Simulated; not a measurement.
H₂S, charge -1, doublet, at the geometry of the source list (a state made from the parent by changing its charge; the spin is typed, not shown lowest) (a gas-phase anion, which may not be bound at this level); REVPBE/cc-pVDZ.

The program was given this input:
Input:
```yaml
crystal:
  periodic: [false, false, false]
  atoms:
    - {symbol: S, position_ang: [-0.03610000, 0.61230000, -0.00000000]}
    - {symbol: H, position_ang: [-0.93710000, -0.36240000, -0.00000000]}
    - {symbol: H, position_ang: [0.97320000, -0.24990000, 0.00000000]}
basis:
  gaussian:
    orbitals: cc-pVDZ
hamiltonian:
  xc: revpbe
total_charge: -1
magnetization: {spin_polarized: true, initial_magnetization: 1}
```

What does the program print? Leave out banner, timings and long lists.


```
Functional definition: revPBE
283 factors; integrals over basis functions are off by at most 1.3e-3 eV
mean field evaluation 1: about -10861.8907 eV, gradient 1.2e1 eV
mean field evaluation 2: about -10860.7367 eV, gradient 1.7e1 eV
mean field evaluation 4: about -10862.7298 eV, gradient 7.7e-1 eV
mean field evaluation 8: about -10862.7287 eV, gradient 5.2e-2 eV
mean field evaluation 16: about -10862.3968 eV, gradient 4.5e0 eV
a density is far from that of the atoms, so the factors are made again for it
302 factors; integrals over basis functions are off by at most 1.2e-3 eV
mean field evaluation 32: about -10862.7281 eV, gradient 3.3e-3 eV
mean field -10862.72806075 eV, -399.1978932109 hartree, gradient 1.8e-5 eV, S^2 0.751626; 0 other end points of the search recorded, 0 dependent functions left out
reference -10862.72808840 eV, -399.1978942272 hartree; 10, 9 occupied and 18, 19 virtual orbitals, 302 factors
Total energy: -10862.72808840 eV, -399.1978942272 hartree
```
